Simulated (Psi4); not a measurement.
# BCl2 (SMILES Cl[B]Cl): a chain of runs

Aim: a structure relaxation (UTPSS-D3(BJ)/aug-cc-pVDZ), then the harmonic vibrations, then the energy (UMP2/def2-TZVPP) of BCl2. 

Program for the calculation: Psi4 1.11.

## 1. The system as given

The species is BCl2 (3 atoms), meant as a doublet with charge 0. As SMILES, `Cl[B]Cl`. All atoms were displaced at random from a relaxed shape. The run starts from this shape.

Bond lengths: Cl1–B2 1.754 Å, B2–Cl3 1.661 Å. Angles: Cl1–B2–Cl3 124.8°.

## 2. A geometry optimisation at UTPSS-D3(BJ)/aug-cc-pVDZ (density fitting) (run 1)

calc.dat

```
memory 1600 MB

molecule m {
  0 2
  Cl     0.339548    -1.557392     0.023646
  B     -0.451897    -0.031346    -0.325371
  Cl     0.047111     1.446887     0.245134
}

set globals {
  basis aug-cc-pVDZ
  reference uks
  geom_maxiter 60
}

e, wfn = opt("tpss-d3bj2b", return_wfn=True)
```

Launch:

```bash
$ psi4 calc.dat calc.out -n 1
```

calc.out:

```text
Psi4 1.11 release

gradient() will perform analytic gradient computation.

   => Loading Basis Set <=

    Name: AUG-CC-PVDZ
    Role: ORBITAL
    Keyword: BASIS

   => TPSS-D3(BJ): Empirical Dispersion <=

        s6 =       1.000000
        s8 =       1.943500
        a1 =       0.453500
        a2 =       4.475200

         ---------------------------------------------------------
                                   SCF
                              UKS Reference
                        1 Threads,   1525 MiB Core
         ---------------------------------------------------------

  ==> Geometry <==

    Molecular point group: cs
    Full point group: Cs

    Geometry (in Angstrom), charge = 0, multiplicity = 2:

       Center              X                  Y                   Z               Mass
    ------------   -----------------  -----------------  -----------------  -----------------
         CL           0.161951809475    -1.515599410996     0.000000000000    34.968852682000
         B           -0.684515115408     0.020795132573     0.000000000000    11.009305360000
         CL           0.053555287586     1.509052442853     0.000000000000    34.968852682000

  Running in cs symmetry.

  Rotational constants: A =      2.83373  B =      0.10524  C =      0.10147 [cm^-1]
  Rotational constants: A =  84953.05069  B =   3154.88822  C =   3041.92088 [MHz]
  Nuclear repulsion =  103.248180371159862

  Charge       = 0
  Multiplicity = 2
  Electrons    = 39
  Nalpha       = 20
  Nbeta        = 19

  ==> Algorithm <==

  SCF Algorithm Type is DF.
  DIIS enabled.
  MOM disabled.
  Fractional occupation disabled.
  Guess Type is SAD.
  Energy threshold   = 1.00e-08
  Density threshold  = 1.00e-08
  Integral threshold = 1.00e-12

  ==> Primary Basis <==

  Basis Set: AUG-CC-PVDZ
    Blend: AUG-CC-PVDZ
    Number of shells: 31
    Number of basis functions: 77
    Number of Cartesian functions: 83
    Spherical Harmonics?: true
    Max angular momentum: 2

  ==> DFT Potential <==

   => LibXC <=

    Version 7.1.2

   => Composite Functional: TPSS-D3BJ2B <=

    TPSS Meta-GGA XC Functional

    Deriv               =              1
    GGA                 =           TRUE
    Meta                =           TRUE

    Exchange Hybrid     =          FALSE
    MP2 Hybrid          =          FALSE

   => Exchange Functionals <=

    1.0000   XC_MGGA_X_TPSS

   => Correlation Functionals <=

    1.0000   XC_MGGA_C_TPSS

   => LibXC Density Thresholds  <==

    XC_MGGA_C_TPSS:  1.00E-15
    XC_MGGA_X_TPSS:  1.00E-15

   => Molecular Quadrature <=

    Radial Scheme          =       TREUTLER
    Pruning Scheme         =           NONE
    Nuclear Scheme         =       TREUTLER

    Blocking Scheme        =         OCTREE
    BS radius alpha        =              1
    Pruning alpha          =              1
    Radial Points          =             75
    Spherical Points       =            302
    Total Points           =          66649
    Total Blocks           =            598
    Max Points             =            255
    Max Functions          =             77
    Weights Tolerance      =       1.00E-15

   => Loading Basis Set <=

    Name: (AUG-CC-PVDZ AUX)
    Role: JKFIT
    Keyword: DF_BASIS_SCF

  ==> Integral Setup <==

  DFHelper Memory: AOs need 0.017 GiB; user supplied 0.771 GiB.
  SCF_SUBTYPE=INCORE selected. In-core MEM_DF algorithm will be used.
  Using in-core AOs.

  ==> MemDFJK: Density-Fitted J/K Matrices <==

    J tasked:                   Yes
    K tasked:                    No
    wK tasked:                   No
    Memory [MiB]:               789
    Algorithm:                 Core
    Schwarz Cutoff:           1E-12
    Mask sparsity (%):       0.0000
    Fitting Condition:        1E-10

   => Auxiliary Basis Set <=

  Basis Set: (AUG-CC-PVDZ AUX)
    Blend: AUG-CC-PVDZ-JKFIT
    Number of shells: 108
    Number of basis functions: 342
    Number of Cartesian functions: 401
    Spherical Harmonics?: true
    Max angular momentum: 3

  Cached 100.0% of DFT collocation blocks in 0.346 [GiB].

  Minimum eigenvalue in the overlap matrix is 1.7643980026E-03.
  Reciprocal condition number of the overlap matrix is 3.2966318651E-04.
    Using symmetric orthogonalization.

  ==> Pre-Iterations <==

  SCF Guess: Superposition of Atomic Densities via on-the-fly atomic UHF (no occupation information).

   -------------------------
    Irrep   Nso     Nmo
   -------------------------
     A'        54      54
     A"        23      23
   -------------------------
    Total      77      77
   -------------------------

  ==> Iterations <==

                           Total Energy        Delta E     RMS |[F,P]|

[... 2 lines left out ...]
   @DF-UKS iter   2:  -945.10633838239846    1.07894e-01   9.31561e-03 ADIIS/DIIS
[... 3 lines left out ...]
   @DF-UKS iter   6:  -945.31499881993409   -2.17120e-05   5.47503e-05 DIIS
[... 3 lines left out ...]
   @DF-UKS iter  10:  -945.31500628839740   -2.87946e-09   1.31622e-07 DIIS
[... 11 lines left out ...]
   @Spin Contamination Metric:   3.490108211E-03
[... 3 lines left out ...]
   @S   Observed:                5.000000000E-01
[... 53 lines left out ...]
    One-Electron Energy =               -1508.6140367423079169
[... 3 lines left out ...]
    VV10 Nonlocal Energy =                  0.0000000000000000
[... 26 lines left out ...]
 Dipole Z            :          0.0000000            0.0000000            0.0000000
[... 118 lines left out ...]
	   Step    Total Energy     Delta E     Max Force     RMS Force      Max Disp      RMS Disp   ~
[... 136 lines left out ...]
   @DF-UKS iter   0:  -945.28356791205806   -9.45284e+02   2.52508e-03
[... 3 lines left out ...]
   @DF-UKS iter   4:  -945.31813600643613   -2.87286e-05   2.26117e-05 DIIS
[... 3 lines left out ...]
   @DF-UKS iter   8:  -945.31813721184869   -8.35712e-10   8.80792e-08 DIIS
[... 11 lines left out ...]
   @Spin Contamination Metric:   3.646206431E-03
[... 3 lines left out ...]
   @S   Observed:                5.000000000E-01
[... 13 lines left out ...]
    One-Electron Energy =               -1504.5654027376483555
[... 3 lines left out ...]
    VV10 Nonlocal Energy =                  0.0000000000000000
[... 26 lines left out ...]
 Dipole Z            :          0.0000000            0.0000000            0.0000000
[... 87 lines left out ...]
	   Step    Total Energy     Delta E     Max Force     RMS Force      Max Disp      RMS Disp
[... 87 lines left out ...]
   @DF-UKS iter   0:  -945.30989134213610   -9.45310e+02   9.19181e-04
[... 3 lines left out ...]
   @DF-UKS iter   4:  -945.31847917061998   -3.35739e-06   7.70056e-06 DIIS
[... 3 lines left out ...]
   @DF-UKS iter   8:  -945.31847933558072   -3.89946e-11   4.43174e-08 DIIS
[... 11 lines left out ...]
   @Spin Contamination Metric:   3.692949513E-03
[... 3 lines left out ...]
   @S   Observed:                5.000000000E-01
[... 13 lines left out ...]
    One-Electron Energy =               -1503.9716335376801908
[... 3 lines left out ...]
    VV10 Nonlocal Energy =                  0.0000000000000000
[... 26 lines left out ...]
 Dipole Z            :          0.0000000            0.0000000            0.0000000
[... 87 lines left out ...]
	   Step    Total Energy     Delta E     Max Force     RMS Force      Max Disp      RMS Disp
[... 87 lines left out ...]
   @DF-UKS iter   0:  -945.31687818407602   -9.45317e+02   2.19482e-04
[... 3 lines left out ...]
   @DF-UKS iter   4:  -945.31849778987271   -1.80226e-07   1.95849e-06 DIIS
[... 3 lines left out ...]
   @DF-UKS iter   8:  -945.31849780047685   -6.82121e-12   6.67772e-09 DIIS
[... 11 lines left out ...]
   @S^2 Observed:                7.537027104E-01
[... 10 lines left out ...]
  @DF-UKS Final Energy:  -945.31849780047685
[... 6 lines left out ...]
    DFT Exchange-Correlation Energy =     -60.5763653943220035
[... 26 lines left out ...]
 Dipole X            :         -0.3807164            0.4669383            0.0862220
[... 82 lines left out ...]
	                                 ==> Convergence Check <==
[... 72 lines left out ...]
    Weights Tolerance      =       1.00E-15
[... 23 lines left out ...]
   @DF-UKS iter   2:  -945.31849760552359    5.13446e-07   1.98400e-05 DIIS
[... 3 lines left out ...]
   @DF-UKS iter   6:  -945.31849852799235   -9.89075e-12   3.04089e-08 DIIS
[... 11 lines left out ...]
   @Spin Contamination Metric:   3.705105594E-03
[... 3 lines left out ...]
   @S   Observed:                5.000000000E-01
[... 22 lines left out ...]
    Beta Occupied:

       1Ap  -101.039452     2Ap  -101.039408     3Ap    -9.278062
       4Ap    -9.278007     5Ap    -7.055045     6Ap    -7.054996
       1App   -7.050035     2App   -7.049985     7Ap    -7.047431
       8Ap    -7.047381     9Ap    -6.713819    10Ap    -0.820618
      11Ap    -0.793182    12Ap    -0.472365    13Ap    -0.406324
       3App   -0.356315    14Ap    -0.345957     4App   -0.319730
      15Ap    -0.304571

    Beta Virtual:

      16Ap    -0.116118     5App   -0.078492    17Ap     0.003277
      18Ap     0.015905     6App    0.028505    19Ap     0.029294
      20Ap     0.036298    21Ap     0.067913     7App    0.085339
[... 15 lines of this table left out ...]
      51Ap     1.360095    52Ap     1.429254    53Ap     1.507139
      54Ap     1.551378

    Final Occupation by Irrep:
             Ap   App
    DOCC [    15,    4 ]
    SOCC [     1,    0 ]
    NA   [    16,    4 ]
    NB   [    15,    4 ]

  @DF-UKS Final Energy:  -945.31849852799439

   => Energetics <=

    Nuclear Repulsion Energy =            100.8626306935571932
    One-Electron Energy =               -1503.8959722706656521
    Two-Electron Energy =                 518.2941771353497415
    DFT Exchange-Correlation Energy =     -60.5761237862411264
    Empirical Dispersion Energy =          -0.0032102999944563
    VV10 Nonlocal Energy =                  0.0000000000000000
    Total Energy =                       -945.3184985279943930

  UHF NO Occupations:
  HONO-2 :   15 Ap 1.9993281
  HONO-1 :    4App 1.9989987
  HONO-0 :   16 Ap 1.0000000
  LUNO+0 :    5App 0.0010013
  LUNO+1 :   17 Ap 0.0006719
  LUNO+2 :   18 Ap 0.0000939
  LUNO+3 :   19 Ap 0.0000435

Computation Completed

Properties will be evaluated at   0.000000,   0.000000,   0.000000 [a0]

Properties computed using the SCF density matrix

 Multipole Moments:

 ------------------------------------------------------------------------------------
     Multipole            Electronic (a.u.)      Nuclear  (a.u.)        Total (a.u.)
 ------------------------------------------------------------------------------------

 L = 1.  Multiply by 2.5417464519 to convert [e a0] to [Debye]
 Dipole X            :         -0.3818513            0.4674659            0.0856146
 Dipole Y            :         -0.0108540            0.0141031            0.0032491
 Dipole Z            :          0.0000000            0.0000000            0.0000000
 Magnitude           :                                                    0.0856762

 ------------------------------------------------------------------------------------

	total time  =          5 seconds =       0.08 minutes

         ------------------------------------------------------------
                                   SCF GRAD
         ------------------------------------------------------------

  ==> Geometry <==

    Molecular point group: cs
    Full point group: Cs

    Geometry (in Angstrom), charge = 0, multiplicity = 2:

       Center              X                  Y                   Z               Mass
    ------------   -----------------  -----------------  -----------------  -----------------
         CL           0.157597675250    -1.543567198144     0.000000000000    34.968852682000
         B           -0.702483061453    -0.021193335732     0.000000000000    11.009305360000
         CL           0.063566301850     1.550239533287     0.000000000000    34.968852682000

  Nuclear repulsion =  100.862630693557193

   => Molecular Quadrature <=

    Radial Scheme          =       TREUTLER
    Pruning Scheme         =           NONE
    Nuclear Scheme         =       TREUTLER

    Blocking Scheme        =         OCTREE
    BS radius alpha        =              1
    Pruning alpha          =              1
    Radial Points          =             75
    Spherical Points       =            302
    Total Points           =          66676
    Total Blocks           =            600
    Max Points             =            256
    Max Functions          =             77
    Weights Tolerance      =       1.00E-15

  -Total Gradient:
     Atom            X                  Y                   Z
    ------   -----------------  -----------------  -----------------
       1       -0.000024432025    -0.000007980233     0.000000000000
       2        0.000050079429     0.000108735057     0.000000000000
       3       -0.000077917603    -0.000102135604     0.000000000000

	total time  =          1 seconds =       0.02 minutes

    			-----------------------------------------

    			 OPTKING 3.0: for geometry optimizations

    			        with contributions from

    			-----------------------------------------

	                            ===> Fragment 1 <==

	 Z (Atomic Numbers)          Masses                          Geom
	      17.000000            34.968853          0.29781644 -2.91691926  0.00000000
	       5.000000            11.009305         -1.32750059 -0.04004960  0.00000000
	      17.000000            34.968853          0.12012290  2.92952815  0.00000000

	 - Coordinate -           - BOHR/RAD -       - ANG/DEG -
	 R(1,2)           =         3.304245           1.748531
	 R(2,3)           =         3.303635           1.748208
	 B(1,2,3)         =         2.173751         124.546756

	        --- Internal Coordinate Step in ANG or DEG, aJ/ANG or AJ/DEG ---
	-------------------------------------------------------------------------------
	           Coordinate      Previous         Force          Change          New
	           ----------      --------        ------          ------        ------
	               R(1,2)       1.74853       -0.00003       -0.00003       1.74850
	               R(2,3)       1.74821        0.00097        0.00023       1.74844
	             B(1,2,3)     124.54676       -0.00000       -0.01082     124.53593
	-------------------------------------------------------------------------------

	                                 ==> Convergence Check <==

	Measures of convergence in internal coordinates in au.

	Criteria marked as inactive (o), active & met (*), and active & unmet ( ).

	----------------------------------------------------------------------------------------------
	   Step    Total Energy     Delta E     Max Force     RMS Force      Max Disp      RMS Disp
	----------------------------------------------------------------------------------------------
	  Convergence Criteria     1.00e-06 *    3.00e-04 *             o    1.20e-03 *             o
	----------------------------------------------------------------------------------------------
	     5    -945.31849853   -7.28e-07 *    1.18e-04 *    7.06e-05 o    4.43e-04 *    2.80e-04 o  ~
	----------------------------------------------------------------------------------------------

Next Geometry in Ang
	Fragment 1 (Ang)

	   Cl   0.1576369684  -1.5435330063   0.0000000000
	    B  -0.7026091114  -0.0212890196   0.0000000000
	   Cl   0.0636530586   1.5503010253   0.0000000000

    Final optimized geometry and variables:
    Molecular point group: cs
    Full point group: Cs

    Geometry (in Angstrom), charge = 0, multiplicity = 2:

    CL           0.157597675250    -1.543567198144     0.000000000000
    B           -0.702483061453    -0.021193335732     0.000000000000
    CL           0.063566301850     1.550239533287     0.000000000000

    Psi4 run time: 0:00:37.99

[set-up sections that repeat, and orbital energies of the middle runs, are left out above]
```

Standard output:

```text
Optimizer: Optimization complete!
```

Wall time 39 s (1 thread of INTEL XEON PLATINUM 8581C at 2.10GHz (Emerald Rapids), shared host); peak memory 0.66 GiB.

Steps, from the record of the run:

```tsv
step	energy from the first frame kept (eV)	largest force (eV/Å)
0	0.0000	2.3660
1	-0.0852	0.7355
2	-0.0945	0.1654
3	-0.0950	0.0332
4	-0.0950	0.0066
```

After the run. Bond lengths: Cl1–B2 1.749 Å, B2–Cl3 1.748 Å. Angles: Cl1–B2–Cl3 124.5°.

(Part 1 of 2 ends here.)
